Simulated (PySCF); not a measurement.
# CCSD(T)/aug-cc-pVDZ run of CH2ClF (chlorofluoromethane)

What is the vertical electron affinity of CH2ClF (chlorofluoromethane) at CCSD(T)/aug-cc-pVDZ? The job is set up through a Python script.

Program for the calculation: PySCF 2.14.0.

1 further run of the same task is left out (set aside as unsound or not needed).

**1. The structure to begin with**

The species is CH2ClF (5 atoms), meant as a singlet with charge 0. SMILES: `FCCl`. The shape is that of a PBE0-D4/def2-TZVP optimisation.

Bond lengths: F1–C2 1.355 Å, C2–Cl3 1.766 Å, C2–H4 1.089 Å, C2–H5 1.089 Å. Angles: F1–C2–Cl3 110.5°, F1–C2–H4 109.3°, F1–C2–H5 109.3°, Cl3–C2–H4 107.8°, Cl3–C2–H5 107.8°, H4–C2–H5 112.3°.

**2. A single-point energy at CCSD(T)/aug-cc-pVDZ**

Contents of mol.xyz:

```xyz
5

F     -0.970450     0.560520     0.766500
C      0.083560     0.089320     0.058070
Cl    -0.422970    -1.232890    -0.998060
H      0.832130    -0.302600     0.745580
H      0.477720     0.885670    -0.572080
```

Contents of run.py:

```python
from pyscf import gto, cc

mol = gto.M(
    atom='mol.xyz',
    verbose=4,
    max_memory=1860,
    basis='aug-cc-pvdz',
)

mf = mol.RHF()
mf.conv_tol = 1e-10
mf.kernel()
if not mf.converged:
    mf = mf.newton().run(mf.mo_coeff, mf.mo_occ)

mycc = cc.CCSD(mf, frozen=7)
mycc.kernel()
e_t = mycc.ccsd_t()
e_final = mycc.e_tot + e_t
print('E = %.10f Eh' % e_final)
```

On the command line:

```
$ OMP_NUM_THREADS=1 python run.py
```

Log:

```text
PySCF version 2.14.0

[INPUT] num. atoms = 5
[INPUT] num. electrons = 34
[INPUT] charge = 0
[INPUT] spin (= nelec alpha-beta = 2S) = 0
[INPUT] symmetry False subgroup None
[INPUT] Mole.unit = angstrom
[INPUT] Symbol           X                Y                Z      unit          X                Y                Z       unit  Magmom
[INPUT]  1 F     -0.970450000000   0.560520000000   0.766500000000 AA   -1.833884717584   1.059229287341   1.448475074479 Bohr   0.0
[INPUT]  2 C      0.083560000000   0.089320000000   0.058070000000 AA    0.157905514969   0.168790337446   0.109736396053 Bohr   0.0
[INPUT]  3 Cl    -0.422970000000  -1.232890000000  -0.998060000000 AA   -0.799297458907  -2.329824441715  -1.886060055883 Bohr   0.0
[INPUT]  4 H      0.832130000000  -0.302600000000   0.745580000000 AA    1.572497800034  -0.571831125293   1.408942003953 Bohr   0.0
[INPUT]  5 H      0.477720000000   0.885670000000  -0.572080000000 AA    0.902759964227   1.673673736744  -1.081074521341 Bohr   0.0

nuclear repulsion = 101.66988924349
number of shells = 34
number of NR pGTOs = 142
number of NR cGTOs = 91
basis = aug-cc-pvdz
ecp = {}

******** <class 'pyscf.scf.hf.RHF'> ********
method = RHF
initial guess = minao
damping factor = 0
level_shift factor = 0
DIIS = <class 'pyscf.scf.diis.CDIIS'>
diis_start_cycle = 1
diis_space = 8
diis_damp = 0
SCF conv_tol = 1e-10
SCF conv_tol_grad = None
SCF max_cycles = 50
direct_scf = True
direct_scf_tol = 1e-13
Set gradient conv threshold to 1e-05
Initial guess from minao.
init E= -598.229730900284
  HOMO = -0.351366335997674  LUMO = 0.0346417247455406  gap/eV = 10.50381
cycle= 1 E= -597.893196387463  delta_E= 0.337  |g|= 0.595  |ddm|= 2.21
  HOMO = -0.457375873622911  LUMO = 0.0227954780628234  gap/eV = 13.06613
cycle= 2 E= -597.955172656536  delta_E= -0.062  |g|= 0.37  |ddm|= 0.667
  HOMO = -0.455304258908737  LUMO = 0.0331261457605665  gap/eV = 13.29087
cycle= 3 E= -597.982096859602  delta_E= -0.0269  |g|= 0.04  |ddm|= 0.254
  HOMO = -0.454226288244129  LUMO = 0.0343807852671008  gap/eV = 13.29568
cycle= 4 E= -597.982766230206  delta_E= -0.000669  |g|= 0.016  |ddm|= 0.0721
  HOMO = -0.453991459620138  LUMO = 0.03429508741986  gap/eV = 13.28695
cycle= 5 E= -597.982853694565  delta_E= -8.75e-05  |g|= 0.00417  |ddm|= 0.0199
  HOMO = -0.454522637215446  LUMO = 0.0343120440037028  gap/eV = 13.30187
cycle= 6 E= -597.982865388073  delta_E= -1.17e-05  |g|= 0.0011  |ddm|= 0.00892
  HOMO = -0.45449764271077  LUMO = 0.0343481874175877  gap/eV = 13.30217
cycle= 7 E= -597.982866367019  delta_E= -9.79e-07  |g|= 0.000254  |ddm|= 0.00307
  HOMO = -0.454534083993705  LUMO = 0.0343610123790601  gap/eV = 13.30351
cycle= 8 E= -597.982866415349  delta_E= -4.83e-08  |g|= 4.74e-05  |ddm|= 0.000755
  HOMO = -0.454532777054435  LUMO = 0.0343625837709256  gap/eV = 13.30352
cycle= 9 E= -597.982866416929  delta_E= -1.58e-09  |g|= 1.16e-05  |ddm|= 0.000117
  HOMO = -0.454534471783769  LUMO = 0.0343626717320458  gap/eV = 13.30357
cycle= 10 E= -597.982866417017  delta_E= -8.86e-11  |g|= 3.2e-06  |ddm|= 2.5e-05
  HOMO = -0.45453457324759  LUMO = 0.0343627483998015  gap/eV = 13.30357
Extra cycle  E= -597.982866417025  delta_E= -7.62e-12  |g|= 1.42e-06  |ddm|= 4.82e-06
converged SCF energy = -597.982866417025

******** <class 'pyscf.cc.ccsd.CCSD'> ********
CC2 = 0
CCSD nocc = 10, nmo = 84
frozen orbitals 7
max_cycle = 50
direct = 0
conv_tol = 1e-07
conv_tol_normt = 1e-05
diis_space = 6
diis_start_cycle = 0
diis_start_energy_diff = 1e+09
Init t2, MP2 energy = -598.480524006434  E_corr(MP2) -0.497657589409453
Init E_corr(CCSD) = -0.49765758941038
cycle = 1  E_corr(CCSD) = -0.50982921527727  dE = -0.0121716259  norm(t1,t2) = 0.0547878
cycle = 2  E_corr(CCSD) = -0.52141792415212  dE = -0.0115887089  norm(t1,t2) = 0.0158228
cycle = 3  E_corr(CCSD) = -0.521953720126137  dE = -0.000535795974  norm(t1,t2) = 0.00815675
cycle = 4  E_corr(CCSD) = -0.523603289321723  dE = -0.0016495692  norm(t1,t2) = 0.00285637
cycle = 5  E_corr(CCSD) = -0.523622485995042  dE = -1.91966733e-05  norm(t1,t2) = 0.000688657
cycle = 6  E_corr(CCSD) = -0.523566076979623  dE = 5.64090154e-05  norm(t1,t2) = 0.000282633
cycle = 7  E_corr(CCSD) = -0.523562891683268  dE = 3.18529636e-06  norm(t1,t2) = 8.41e-05
cycle = 8  E_corr(CCSD) = -0.52356554907027  dE = -2.657387e-06  norm(t1,t2) = 3.38303e-05
cycle = 9  E_corr(CCSD) = -0.523566803102216  dE = -1.25403195e-06  norm(t1,t2) = 1.4337e-05
cycle = 10  E_corr(CCSD) = -0.523566686627641  dE = 1.16474575e-07  norm(t1,t2) = 4.16955e-06
cycle = 11  E_corr(CCSD) = -0.523566609741146  dE = 7.68864949e-08  norm(t1,t2) = 1.70314e-06
CCSD converged
E(CCSD) = -598.506433026766  E_corr = -0.5235666097411464
CCSD(T) correction = -0.0147936671134901
E = -598.5212266939 Eh
```

Run time: 29 s. Hardware: 1 thread of Arm Neoverse V1, shared host; peak memory 0.47 GiB.

**3. The doublet anion, same level**

mol.xyz is that of step 2.

Contents of input.py:

```python
from pyscf import gto, cc

mol = gto.M(
    atom='mol.xyz',
    verbose=3,
    charge=-1,
    basis='aug-cc-pvdz',
    max_memory=1860,
    spin=1,
)

mf = mol.UHF()
mf.conv_tol = 1e-10
mf.kernel()
if not mf.converged:
    mf = mf.newton().run(mf.mo_coeff, mf.mo_occ)

mycc = cc.CCSD(mf, frozen=7)
mycc.kernel()
e_t = mycc.ccsd_t()
e_final = mycc.e_tot + e_t
print('E = %.10f Eh' % e_final)
```

On the command line:

```
$ OMP_NUM_THREADS=1 python input.py
```

Log:

```text
converged SCF energy = -597.950018601117  <S^2> = 0.7501689  2S+1 = 2.0001689
E(UCCSD) = -598.4789722613895  E_corr = -0.5289536602728014
UCCSD(T) correction = -0.0154342606506179
E = -598.4944065220 Eh
```

Run time: 3.4 min. Hardware: 1 thread of Arm Neoverse V1, shared host; peak memory 2.2 GiB.

**4. Results**

Level: CCSD(T)/aug-cc-pVDZ, 7 core orbitals frozen.

| quantity | value |
| --- | --- |
| singlet CH2ClF: total energy | -598.52123 Eh |
| singlet CH2ClF: dipole moment (Hartree–Fock density) | 2.05 D |
| singlet CH2ClF: HOMO energy (Hartree–Fock orbitals) | -12.37 eV |
| singlet CH2ClF: LUMO energy (Hartree–Fock orbitals) | 0.94 eV |
| singlet CH2ClF: HOMO–LUMO gap (Hartree–Fock orbitals) | 13.30 eV |
| singlet CH2ClF: correlation energy (7 core orbitals frozen) | -538.4 mEh |
| singlet CH2ClF: (T) correction | -14.79 mEh |
| singlet CH2ClF: T1 diagnostic | 0.012 |
| doublet anion: total energy | -598.49441 Eh |
| doublet anion: HOMO energy (Hartree–Fock orbitals) (highest over α and β) | 0.85 eV |
| doublet anion: LUMO energy (Hartree–Fock orbitals) (lowest over α and β) | 3.89 eV |
| doublet anion: correlation energy (7 core orbitals frozen) | -544.4 mEh |
| doublet anion: (T) correction | -15.43 mEh |
| doublet anion: ⟨S²⟩ of the reference determinant | 0.750 |
| doublet anion: T1 diagnostic | 0.017 |
| vertical electron affinity (to the doublet anion) | -0.730 eV |

What this shows: The anion lies 0.73 eV (70.4 kJ/mol) above the neutral: the electron isn't bound at this level, and such a value depends on the basis. Mulliken charges (singlet CH2ClF) of the mean-field density run from -0.52 on F1 to +0.65 on C2; in a basis this large or diffuse they mean little. The triples (singlet CH2ClF) make up 2.7 % of the correlation energy. The triples (doublet anion) make up 2.8 % of the correlation energy. The HOMO (doublet anion) lies at positive energy, 0.85 eV: the electron is unbound at this level or held by a compact basis; values depend on the basis.
